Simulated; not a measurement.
I need a polarisability from point charges of C2H6NO, SMILES CCN[O]. Use the program's Python interface. Level of theory (for the species named): B3LYP, def2-SVPD basis, multiplicity 2, D3BJ dispersion.

```csv
atom,x (Å),y (Å),z (Å)
C,-1.0386,-0.1395,0.0725
C,0.2771,0.6415,0.0285
N,1.4429,-0.2448,0.0011
O,1.4495,-0.9083,-1.1812
H,-1.0730,-0.7874,0.9740
H,-1.8902,0.5717,0.1150
H,-1.1491,-0.7682,-0.8360
H,0.2875,1.3051,-0.8639
H,0.3404,1.2885,0.9295
H,1.3536,-0.9586,0.7605
```

`c2h6no_field.py`:
```python
"""Dipole of C2H6NO in the field of point charges."""

import dft as az
import numpy as np

GEOMETRY = """
C    -1.03860   -0.13950    0.07250
C     0.27710    0.64150    0.02850
N     1.44290   -0.24480    0.00110
O     1.44950   -0.90830   -1.18120
H    -1.07300   -0.78740    0.97400
H    -1.89020    0.57170    0.11500
H    -1.14910   -0.76820   -0.83600
H     0.28750    1.30510   -0.86390
H     0.34040    1.28850    0.92950
H     1.35360   -0.95860    0.76050
"""


def main() -> None:
    geometry = az.Crystal.molecule()
    for line in GEOMETRY.strip().splitlines():
        symbol, *xyz = line.split()
        geometry = geometry.atom(symbol, [float(v) for v in xyz])

    calc = (
        geometry.calculation()
        .basis(gaussian="def2-SVPD")
        .functional("b3lyp", dispersion="d3bj")
        .spin("collinear", total=1)
        .forces()
    )
    # charges +q and -q at -R and +R make a nearly even field 2 k q / R^2 at the centre
    centre = np.mean([site.position_ang for site in geometry.cartesian_sites], axis=0)
    field = 2 * 14.399645 * 3.0 / 30.0 ** 2


    def dipole(axis, sign):
        arm = 30.0 * np.eye(3)[axis]
        pair = [{"charge": sign * 3.0, "position_ang": (centre - arm).tolist()}, {"charge": -sign * 3.0, "position_ang": (centre + arm).tolist()}]
        deck = calc.input().set(az.key.basis.gaussian.point_charges, pair)
        return np.array(az.Session.from_dict(deck).plan().execute().report["charge_distribution"]["dipole_moment_e_ang"])


    print(f"field {field:.4f} V/A")
    alpha = np.array([(dipole(axis, 1) - dipole(axis, -1)) / (2 * field) * 14.399645 for axis in range(3)])
    print("polarisability tensor (A^3)")
    print(np.array2string(alpha, precision=3, suppress_small=True))
    print(f"mean {np.trace(alpha) / 3:.3f} A^3 = {np.trace(alpha) / 3 / 0.14818471:.2f} bohr^3")


if __name__ == "__main__":
    main()
```

Output of `python c2h6no_field.py`:
```text
field 0.0960 V/A
polarisability tensor (A^3)
[[ 6.219 -0.407 -0.362]
 [-0.403  6.022  0.534]
 [-0.363  0.534  6.389]]
mean 6.210 A^3 = 41.91 bohr^3
```

Caveats:
- The geometry is a force-field or estimated start, not a minimum of this method, and the basis set is short of its limit. The field of two point charges is only nearly even.
- The species is open-shell (spin multiplicity 2).
- b3lyp holds the VWN-RPA fit, as in Gaussian; the form of ORCA and Turbomole is b3lyp5.
- Wall time of the script: 55 s on 1 thread of Arm Neoverse V1, on a shared host, peak memory 0.36 GiB.

(Lines on the test bed's own set-up are left out of the output.)
